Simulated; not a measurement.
Rock-salt EuSe, treated with r²SCAN+rVV10 (PAW).

Settings: plane-wave cutoff 500 eV, 12×12×12 k mesh, Fermi–Dirac smearing 0.05 eV, spin-polarised with parallel moments, scalar-relativistic PAW data made under PBE.

Computed at the level's own relaxed cell.

Task: What does this level give for the equilibrium volume per atom and lattice parameter a?

Result: 
- equilibrium volume per atom: 28.07 Å³/atom
- lattice parameter a: 6.078 Å

Note: the magnetic order was assumed, not searched for or taken from measurement; the 4f shell is treated without U or exact exchange, so its levels and filling can be wrong; the volume lies 5 % below that of the published cell.

Spin–orbit coupling is not included.

Computed values are for the static lattice.

Computing time: around 2.3 core-minutes (rough).
